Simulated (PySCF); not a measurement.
# MgB⁺: the SCF solver's settings, part 2 of 4

PySCF 2.14.0; each run moves one setting of the base script, with the edits that it forces. Earlier steps stand in the parts before.

## (4) Smearing width 0.01 hartree

Run 2 changes smearing width: none → 0.01 hartree; step after the SCF: nevpt2 → none.

input.py

```python
from pyscf import gto, scf

mol = gto.M(
    atom='Mg 0 0 0; B 0 0 2.27',
    basis='3-21g',
    charge=1,
    spin=0,
    verbose=4,
)
mf = scf.RHF(mol)
mf = mf.density_fit(auxbasis='def2-universal-jkfit')
mf = scf.addons.smearing_(mf, sigma=0.01, method='fermi')
mf.kernel()
mf.dip_moment()
print('orbital energies (hartree):', mf.mo_energy[..., max(0, mol.nelec[1]-3):mol.nelec[0]+3].round(4))
```

Run with:

```
$ OMP_NUM_THREADS=1 python input.py
```

Standard output:

```text
PySCF version 2.14.0

[INPUT] verbose = 4
[INPUT] num. atoms = 2
[INPUT] num. electrons = 16
[INPUT] charge = 1
[INPUT] spin (= nelec alpha-beta = 2S) = 0
[INPUT] symmetry False subgroup None
[INPUT] Mole.unit = angstrom
[INPUT] Symbol           X                Y                Z      unit          X                Y                Z       unit  Magmom
[INPUT]  1 Mg     0.000000000000   0.000000000000   0.000000000000 AA    0.000000000000   0.000000000000   0.000000000000 Bohr   0.0
[INPUT]  2 B      0.000000000000   0.000000000000   2.270000000000 AA    0.000000000000   0.000000000000   4.289678302763 Bohr   0.0

nuclear repulsion = 13.9870628437004
number of shells = 12
number of NR pGTOs = 42
number of NR cGTOs = 22
basis = 3-21g
ecp = {}

******** <class 'pyscf.scf.smearing.SmearingDFRHF'> ********
method = SmearingDFRHF
initial guess = minao
damping factor = 0
level_shift factor = 0
DIIS = <class 'pyscf.scf.diis.CDIIS'>
diis_start_cycle = 1
diis_space = 8
diis_damp = 0
SCF conv_tol = 1e-09
SCF conv_tol_grad = None
SCF max_cycles = 50
direct_scf = False
Set gradient conv threshold to 3.16228e-05
Initial guess from minao.
******** <class 'pyscf.df.df.DF'> ********
auxbasis = def2-universal-jkfit
init E= -222.675000086511
    sigma = 0.01  Optimized mu = -0.111394886762  entropy = 0.00476111027684
    Total E(T) = -222.513354732947  Free energy = -222.51340234405  E0 = -222.513378538499
cycle= 1 E= -222.513354732947  delta_E= 0.162  |g|= 0.268  |ddm|= 1.02
    sigma = 0.01  Optimized mu = -0.418157545849  entropy = 0.00484441884812
    Total E(T) = -222.607069172166  Free energy = -222.607117616355  E0 = -222.60709339426
cycle= 2 E= -222.607069172166  delta_E= -0.0937  |g|= 0.203  |ddm|= 0.968
    sigma = 0.01  Optimized mu = -0.348678030617  entropy = 0.00011983946024
    Total E(T) = -222.612939391673  Free energy = -222.612940590068  E0 = -222.61293999087
cycle= 3 E= -222.612939391673  delta_E= -0.00587  |g|= 0.0378  |ddm|= 0.195
    sigma = 0.01  Optimized mu = -0.339944758407  entropy = 7.05961312793e-05
    Total E(T) = -222.613829194671  Free energy = -222.613829900632  E0 = -222.613829547651
cycle= 4 E= -222.613829194671  delta_E= -0.00089  |g|= 0.0054  |ddm|= 0.114
    sigma = 0.01  Optimized mu = -0.339743455357  entropy = 8.24858674799e-05
    Total E(T) = -222.613882577356  Free energy = -222.613883402214  E0 = -222.613882989785
cycle= 5 E= -222.613882577356  delta_E= -5.34e-05  |g|= 0.00111  |ddm|= 0.0341
    sigma = 0.01  Optimized mu = -0.33977686196  entropy = 8.23817943737e-05
    Total E(T) = -222.613884173378  Free energy = -222.613884997196  E0 = -222.613884585287
cycle= 6 E= -222.613884173378  delta_E= -1.6e-06  |g|= 5.99e-05  |ddm|= 0.00694
    sigma = 0.01  Optimized mu = -0.339773592565  entropy = 8.22012090794e-05
    Total E(T) = -222.613884190077  Free energy = -222.613885012089  E0 = -222.613884601083
cycle= 7 E= -222.613884190077  delta_E= -1.67e-08  |g|= 1.18e-05  |ddm|= 0.000518
    sigma = 0.01  Optimized mu = -0.339773475995  entropy = 8.22280325969e-05
    Total E(T) = -222.61388419029  Free energy = -222.61388501257  E0 = -222.61388460143
cycle= 8 E= -222.61388419029  delta_E= -2.13e-10  |g|= 2.19e-06  |ddm|= 0.000105
    sigma = 0.01  Optimized mu = -0.339773315369  entropy = 8.22274793912e-05
    Total E(T) = -222.613884190307  Free energy = -222.613885012582  E0 = -222.613884601444
Extra cycle  E= -222.613884190307  delta_E= -1.71e-11  |g|= 8.26e-07  |ddm|= 1.02e-05
converged SCF energy = -222.613884190307

WARN: System has nonzero charge 1; the dipole moment is origin-dependent.
Location of origin: [0. 0. 0.]

Dipole moment(X, Y, Z, Debye): -0.00000,  0.00000,  0.23172
orbital energies (hartree): [-2.5051 -0.7607 -0.4746 -0.2031 -0.1802 -0.1802]
```

Run time: 0.6 s. Hardware: 1 thread of Arm Neoverse V2, shared host.

This run: E(SCF) = -222.613884 Eh (no change), 8 cycles.

The energy is that at the smeared occupations, without the entropy term.

[end of part 2 of 4]
